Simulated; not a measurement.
Input file:

```yaml
crystal:
  periodic: [false, false, false]
  atoms:
    - {symbol: W, position_ang: [0.000000, 0.000000, 0.000000]}
    - {symbol: H, position_ang: [0.000000, 0.000000, 1.689971]}
basis:
  gaussian: {orbitals: def2-TZVP}
total_charge: 1
magnetization: {spin_polarized: false, initial_magnetization: 2}
correlation: {method: ccsdtq, electrons: outside_noble_gas}
```

```sh
$ dft run in.yaml --threads 2 --pin off --events-out ev --progress --plain --max-ram 49920MiB --backend cuda --devices 0, --max-vram 37GiB
```

Question: Roughly how long does this take on 2 threads of AMD EPYC 7R13 with a shared H100 80 GB, shared host, and how much host memory?

Answer: 4.7 min wall and 0.91 GiB.

```
681 factors; integrals over basis functions are off by at most 2.5e-7 eV
mean field evaluation 1: about -1809.6193 eV, gradient 1.4e1 eV
mean field evaluation 2: about -1809.6220 eV, gradient 1.4e1 eV
mean field evaluation 4: about -1810.3271 eV, gradient 1.1e0 eV
mean field evaluation 8: about -1810.3364 eV, gradient 1.7e-3 eV
mean field evaluation 16: about -1810.3401 eV, gradient 3.6e-1 eV
mean field evaluation 32: about -1811.2812 eV, gradient 3.5e-1 eV
mean field evaluation 64: about -1810.3352 eV, gradient 2.9e-1 eV
mean field evaluation 96: about -1809.2251 eV, gradient 1.7e1 eV
mean field evaluation 128: about -1811.2783 eV, gradient 6.2e-2 eV
mean field evaluation 160: about -1810.3364 eV, gradient 2.9e-6 eV
...
cycle 179  -3.41989551 eV  change    3.9e-8 eV  update   6.4e-7
cycle 180  -3.41989553 eV  change   -2.7e-8 eV  update   6.3e-7
cycle 181  -3.41989555 eV  change   -2.0e-8 eV  update   6.3e-7
cycle 182  -3.41989559 eV  change   -3.3e-8 eV  update   6.3e-7
cycle 183  -3.41989568 eV  change   -9.4e-8 eV  update   6.2e-7
cycle 184  -3.41989565 eV  change    2.9e-8 eV  update   6.1e-7
cycle 185  -3.41989569 eV  change   -3.5e-8 eV  update   6.1e-7
cycle 186  -3.41989590 eV  change   -2.1e-7 eV  update   6.1e-7
cycle 187  -3.41989616 eV  change   -2.6e-7 eV  update   6.0e-7
cycle 188  -3.41989621 eV  change   -4.4e-8 eV  update   5.7e-7
Total energy: -1814.69838103 eV, -66.6889354560 hartree
```
